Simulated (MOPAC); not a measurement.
MOPAC input (AM1):

```
AM1 FORCE THERMO(298,298) PRECISE LET CHARGE=-1 GEO-OK AUX(PRECISION=9) THREADS=1
CHCl2

C    -0.14059165 1    0.00407272 1    0.85640474 1
Cl    0.00859112 1    1.47263492 1   -0.18948388 1
Cl   -0.01626077 1   -1.47381423 1   -0.17955155 1
H     0.83867984 1   -0.00236695 1    1.39631639 1
```

From the last part of the output:

```
     H    4   4.465750   0.541571   0.541517   4.722477

          HEAT OF FORMATION =     -12.400756 KCALS/MOLE

          ZERO POINT ENERGY       9.390 KCAL/MOL

           NORMAL COORDINATE ANALYSIS (Total motion = 1 Angstrom)

   Root No.       1         2         3         4         5         6

                 1 A'      2 A'      1 A"      3 A'      2 A"      4 A'

                 281.4     615.8     677.1     961.7    1130.9    2901.4

           1   -0.1305    0.3109    0.4080   -0.0111   -0.0431   -0.0177
           2   -0.1831    0.4363   -0.2907   -0.0156    0.0307   -0.0249
           3   -0.0217   -0.0163    0.0000    0.0990   -0.0000   -0.0684
           4   -0.1795   -0.1327   -0.1097   -0.0150   -0.0072   -0.0001
           5    0.1793   -0.0180   -0.0009    0.0004   -0.0030    0.0000
           6    0.0037    0.0001   -0.0028   -0.0130   -0.0093   -0.0005
           7    0.2281    0.0263   -0.0350    0.0053    0.0004    0.0001
           8   -0.1111   -0.1313    0.1040   -0.0140    0.0078   -0.0001
           9    0.0037    0.0001    0.0028   -0.0130    0.0093   -0.0005
          10   -0.1547    0.0369    0.2276    0.4742    0.7516    0.2126
          11   -0.2171    0.0517   -0.1622    0.6654   -0.5356    0.2983
          12   -0.0039    0.1856   -0.0000   -0.2665    0.0000    0.8485

           MASS-WEIGHTED COORDINATE ANALYSIS (NORMAL COORDINATES)

   Root No.       1         2         3         4         5         6

                 1 A'      2 A'      1 A"      3 A'      2 A"      4 A'

                 281.4     615.8     677.1     961.7    1130.9    2901.4

           1   -0.1974    0.4938    0.7117   -0.0408   -0.1571   -0.0637
           2   -0.2770    0.6930   -0.5071   -0.0572    0.1119   -0.0894
           3   -0.0329   -0.0259    0.0000    0.3629   -0.0000   -0.2459
           4   -0.4664   -0.3621   -0.3288   -0.0944   -0.0452   -0.0006
           5    0.4660   -0.0491   -0.0027    0.0026   -0.0185    0.0002
           6    0.0097    0.0004   -0.0084   -0.0818   -0.0581   -0.0030
           7    0.5927    0.0718   -0.1048    0.0332    0.0027    0.0003
           8   -0.2888   -0.3583    0.3117   -0.0883    0.0488   -0.0005
           9    0.0097    0.0004    0.0084   -0.0818    0.0581   -0.0030
          10   -0.0678    0.0170    0.1150    0.5033    0.7943    0.2215
          11   -0.0951    0.0238   -0.0820    0.7063   -0.5660    0.3108
          12   -0.0017    0.0854   -0.0000   -0.2828    0.0000    0.8842

          DESCRIPTION OF VIBRATIONS

 VIBRATION          1    1A'         ATOM PAIR     ENERGY CONTRIBUTION    RADIAL
 FREQUENCY           281.43         Cl2 -- Cl3         +37.3% (112.1%)    100.0%
 TRANSITION DIPOLE   0.4143         C 1 -- Cl2         +23.7% ( 89.3%)     11.6%
 TRAVEL (Ang.)       0.1329         C 1 -- Cl3         +23.7% ( 89.3%)     11.6%
 REDUCED MASS       13.5693         C 1 -- H 4         +15.4% ( 71.9%)     24.0%
 EFFECTIVE MASS     37.8846
 FORCE CONSTANT      0.6332

 VIBRATION          2    2A'         ATOM PAIR     ENERGY CONTRIBUTION    RADIAL
 FREQUENCY           615.83         C 1 -- Cl2         +36.8% ( 96.4%)     57.1%
 TRANSITION DIPOLE   2.3413         C 1 -- Cl3         +36.8% ( 96.4%)     57.1%
 TRAVEL (Ang.)       0.1202         C 1 -- H 4         +22.4% ( 75.2%)      5.6%
 REDUCED MASS        7.5739         Cl2 -- Cl3          +4.0% ( 31.7%)    100.0%
 EFFECTIVE MASS     18.0756
 FORCE CONSTANT      1.6924

 VIBRATION          3    1A"         ATOM PAIR     ENERGY CONTRIBUTION    RADIAL
 FREQUENCY           677.10         C 1 -- Cl3         +35.8% ( 91.8%)     81.0%
 TRANSITION DIPOLE   4.3387         C 1 -- Cl2         +35.8% ( 91.8%)     81.0%
 TRAVEL (Ang.)       0.1127         C 1 -- H 4         +26.2% ( 78.5%)      0.0%
 REDUCED MASS        7.8350         Cl2 -- Cl3          +2.1% ( 22.3%)      0.0%
 EFFECTIVE MASS     15.8359
 FORCE CONSTANT      2.1164

 VIBRATION          4    3A'         ATOM PAIR     ENERGY CONTRIBUTION    RADIAL
 FREQUENCY           961.65         C 1 -- H 4         +84.5% ( 97.0%)      5.2%
 TRANSITION DIPOLE   0.5871         C 1 -- Cl3          +7.6% ( 29.1%)      1.4%
 TRAVEL (Ang.)       0.2732         C 1 -- Cl2          +7.6% ( 29.1%)      1.4%
 REDUCED MASS        0.9395         Cl2 -- Cl3          +0.3% (  6.0%)    100.0%
 EFFECTIVE MASS      2.6208
 FORCE CONSTANT      0.5119

 VIBRATION          5    2A"         ATOM PAIR     ENERGY CONTRIBUTION    RADIAL
 FREQUENCY          1130.91         C 1 -- H 4         +97.9% ( 98.9%)      0.0%
 TRANSITION DIPOLE   0.3965         C 1 -- Cl2          +1.0% ( 10.2%)     38.0%
 TRAVEL (Ang.)       0.2531         C 1 -- Cl3          +1.0% ( 10.2%)     38.0%
 REDUCED MASS        0.9310
 EFFECTIVE MASS      1.3533
 FORCE CONSTANT      0.7016

 VIBRATION          6    4A'         ATOM PAIR     ENERGY CONTRIBUTION    RADIAL
 FREQUENCY          2901.42         C 1 -- H 4         +98.7% (100.0%)     99.9%
 TRANSITION DIPOLE   1.0910         C 1 -- Cl3          +0.6% (  8.0%)      5.6%
 TRAVEL (Ang.)       0.1581         C 1 -- Cl2          +0.6% (  8.0%)      5.6%
 REDUCED MASS        0.9301
 EFFECTIVE MASS      1.4050
 FORCE CONSTANT      4.6134

      SYMMETRY NUMBER FOR POINT-GROUP Cs  =  1

          SYSTEM IS A GROUND STATE

 CHCl2

          MOLECULE IS NOT LINEAR

          THERE ARE  6 GENUINE VIBRATIONS IN THIS SYSTEM
          THIS THERMODYNAMICS CALCULATION IS LIMITED TO
          MOLECULES WHICH HAVE NO INTERNAL ROTATIONS

                    CALCULATED THERMODYNAMIC PROPERTIES
                                          *
   TEMP. (K)   PARTITION FUNCTION   H.O.F.    ENTHALPY  HEAT CAPACITY ENTROPY
                                   KCAL/MOL   CAL/MOLE    CAL/K/MOL  CAL/K/MOL

 298.00  VIB.     0.1495D+01                   490.2746     4.2535     2.4445
         ROT.     0.4610D+05                   888.2803     2.9808    24.3205
         INT.     0.6892D+05                  1378.5550     7.2343    26.7650
         TRA.     0.7433D+27                  1480.4672     4.9680    39.1934
         TOT.                      -12.401    2859.0221    12.2023    65.9584

   *: NOTE: HEATS OF FORMATION ARE RELATIVE TO THE
            ELEMENTS IN THEIR STANDARD STATE AT 298K
              (=  Standard Enthalpy of Formation).

            Hvib:  Zero-point energy is not included.
                   frequencies of less than zero cm-1 are not included.
            Hrot = (3/2)RT
            Htra = (3/2)RT + pV = (5/2)RT

            Heat capacity is Cp, not Cv

          For more information, see: HTTP://OpenMOPAC.net/Manual/thermochemistry.html

           FORCE CONSTANT IN CARTESIAN COORDINATES (Millidynes/A)

    ATOM   CHEMICAL       X               Y               Z
   NUMBER   SYMBOL  FORCE CONSTANT  FORCE CONSTANT  FORCE CONSTANT

      1       C        2.795460        2.777245        4.469283
      2      Cl        2.661896        0.387146        0.221179
      3      Cl        0.748147        2.300894        0.221179
      4       H        0.867405        1.002627        3.953669

 **********************
 *                    *
 * JOB ENDED NORMALLY *
 *                    *
 **********************
```

The dipole moment of an ion depends on the origin.
